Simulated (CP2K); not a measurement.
# MNDO run of AlClF (SMILES [F][Al][Cl])

What is the vertical ionisation energy of AlClF at MNDO? 

The results are computed with CP2K 2026.2.

2 further runs of the same task are left out: 2 set aside as unsound or not needed.

## Step 1: The molecule

AlClF has 3 atoms, charge 0, and is taken as a doublet. SMILES: `[F][Al][Cl]`. The shape comes from GFN2-xTB, which is rough for such elements, and wasn't checked as a minimum.

Bond lengths: F1–Al2 1.664 Å, Al2–Cl3 2.051 Å. Angles: F1–Al2–Cl3 132.1°.

## Step 2: The energy at MNDO

job.inp

```
&global
 project job
 run_type ENERGY
 print_level MEDIUM
&end global

&force_eval
 method QS
 &dft
  charge 0
  multiplicity 2
  uks T
  &qs
   method MNDO
   eps_default 1.0E-10
   &se
    &coulomb
     cutoff [angstrom] 50
     rc_range [angstrom] 0
    &end coulomb
    &exchange
     cutoff [angstrom] 50
     rc_range [angstrom] 0
    &end exchange
   &end se
  &end qs
  &poisson
   periodic NONE
   poisson_solver ANALYTIC
  &end poisson
  &scf
   scf_guess ATOMIC
   eps_scf 1.0E-06
   max_scf 40
   &ot ON
    minimizer DIIS
    preconditioner FULL_ALL
   &end ot
   &outer_scf
    eps_scf 1.0E-06
    max_scf 5
   &end outer_scf
  &end scf
  &print
   &moments
    periodic F
    reference COM
    max_moment 1
   &end moments
   &mo_cubes
    nlumo 1
    nhomo -1
    write_cube F
   &end mo_cubes
   &hirshfeld OFF
   &end hirshfeld
  &end print
 &end dft
 &subsys
  &cell
   abc [angstrom] 18.5 17.9 17.2
   periodic NONE
  &end cell
  &coord
   SCALED T
   F    0.43137135   0.55353324   0.46525378
   Al   0.47283946   0.47246788   0.48109622
   Cl   0.56862865   0.44646676   0.53474622
  &end coord
 &end subsys
&end force_eval
```

The run is started by

```sh
$ OMP_NUM_THREADS=1 cp2k.psmp -i job.inp > job.out 2>&1
```

Output:

```text
CP2K| version string:                                       CP2K version 2026.2
[...]
 GLOBAL| Method name                                                        CP2K
[...]
 GLOBAL| Run type                                                         ENERGY
[...]
                             - Atoms:                                          3
[...]
                             - Spherical basis functions:                     12
[...]
 Number of electrons:                                                          9
[...]
     1 OT DIIS     0.15E+00    0.0     0.16849412       -31.0211179676 -3.10E+01
[...]
    26 OT DIIS     0.15E+00    0.0     0.00000077       -32.5254872943 -1.53E-10
  *** SCF run converged in    26 steps ***
  Core-core repulsion energy [eV]:                            476.00939192736030
  Core Hamiltonian energy [eV]:                             -1521.51791200343519
  Two-electron integral energy [eV]:                          320.89000037796598
  Electronic energy [eV]:                                   -1361.07291181445225
  Total energy [eV]:                                         -885.06351988709184
  Atomic reference energy [eV]:                               879.80880551936264
  Heat of formation [kcal/mol]:                              -121.17660162078630
[...]
 SE_DIPOLE| Moment [Debye]          1.89230037       0.70527788       1.10761441
 SE_DIPOLE| Derivative [a.u.]       0.00000000       0.00000000       0.00000000
 *** WARNING in qs_scf_post_se.F:140 :: Printing of MO cube files not ***
 *** implemented for Semi-Empirical method.                           ***
 ENERGY| Total FORCE_EVAL ( QS ) energy [hartree]            -32.525487294312860
[...]
```

Wall time 1.1 s (1 thread of Intel Xeon 6975P-C (Granite Rapids), shared host); peak memory 0.18 GiB.

## Step 3: The singlet cation at the same level

mol.inp

```
&GLOBAL
  PROJECT_NAME mol
  RUN_TYPE ENERGY
  PRINT_LEVEL MEDIUM
&END
&FORCE_EVAL
  METHOD QS
  &DFT
    CHARGE 1
    ! Quickstep
    &QS
      METHOD MNDO
      EPS_DEFAULT 1.0E-10
      &SE
        &COULOMB
          CUTOFF [angstrom] 50
          RC_RANGE [angstrom] 0
        &END
        &EXCHANGE
          CUTOFF [angstrom] 50
          RC_RANGE [angstrom] 0
        &END
      &END
    &END
    ! cluster boundary conditions
    &POISSON
      PERIODIC NONE
      POISSON_SOLVER ANALYTIC
    &END
    &SCF
      SCF_GUESS ATOMIC
      EPS_SCF 1.0E-06
      MAX_SCF 150
      ADDED_MOS 2
      &DIAGONALIZATION
        ALGORITHM STANDARD
      &END
      &MIXING
        METHOD DIRECT_P_MIXING
        ALPHA 0.4
      &END
    &END
    ! extra output
    &PRINT
      &MOMENTS
        PERIODIC F
        REFERENCE COM
        MAX_MOMENT 1
      &END
      &MO ON
        ENERGIES T
        OCCUPATION_NUMBERS T
        NDIGITS 6
        &EACH
          QS_SCF 0
        &END
        ADD_LAST NUMERIC
      &END
      &HIRSHFELD OFF
      &END
    &END
  &END
  ! structure
  &SUBSYS
    ! box in angstrom
    &CELL
      ABC 18.5 17.9 17.2
      PERIODIC NONE
    &END
    &COORD
      SCALED T
      F    0.43137135   0.55353324   0.46525378
      Al   0.47283946   0.47246788   0.48109622
      Cl   0.56862865   0.44646676   0.53474622
    &END
  &END
&END
```

The run is started by

```sh
$ OMP_NUM_THREADS=1 cp2k.psmp -i mol.inp > mol.out 2>&1
```

Output:

```text
CP2K| version string:                                       CP2K version 2026.2
[...]
 GLOBAL| Method name                                                        CP2K
[...]
 GLOBAL| Run type                                                         ENERGY
[...]
                             - Atoms:                                          3
[...]
                             - Spherical basis functions:                     12
[...]
 Number of electrons:                                                         16
[...]
     1 P_Mix/Diag. 0.40E+00    0.0     0.58970123       -30.0512412855 -3.01E+01
[...]
    17 DIIS/Diag.  0.13E-06    0.0     0.00000017       -32.2036910438 -1.84E-12
  *** SCF run converged in    17 steps ***
  Core-core repulsion energy [eV]:                            476.00939192736030
  Core Hamiltonian energy [eV]:                             -1482.98282447602992
  Two-electron integral energy [eV]:                          261.33286791403719
  Electronic energy [eV]:                                   -1352.31639051901129
  Total energy [eV]:                                         -876.30699859165088
  Atomic reference energy [eV]:                               879.80880551936264
  Heat of formation [kcal/mol]:                                80.75359255266410
[...]
 SE_DIPOLE| Moment [Debye]          3.85995029       3.45815749       2.46444539
 SE_DIPOLE| Derivative [a.u.]       0.00000000       0.00000000       0.00000000
 ENERGY| Total FORCE_EVAL ( QS ) energy [hartree]            -32.203691043831789
[...]
```

Run time: 0.93 s. Hardware: 1 thread of Intel Xeon 6975P-C (Granite Rapids), shared host; peak memory 0.18 GiB.

## Step 4: What came out

At MNDO:

```
                                          quantity            value
                       doublet AlClF: total energy     -32.52549 Eh
                      doublet AlClF: dipole moment           2.30 D
                  doublet AlClF: heat of formation  -121.2 kcal/mol
                      singlet cation: total energy     -32.20369 Eh
                       singlet cation: HOMO energy        -18.69 eV
                       singlet cation: LUMO energy         -8.70 eV
                     singlet cation: HOMO–LUMO gap          9.98 eV
                 singlet cation: heat of formation    80.8 kcal/mol
vertical ionisation energy (to the singlet cation)         8.757 eV
```

What this shows: The vertical ionisation energy comes to 8.76 eV (202 kcal/mol). Only the singlet of the ionised species was computed; a triplet could lie lower.
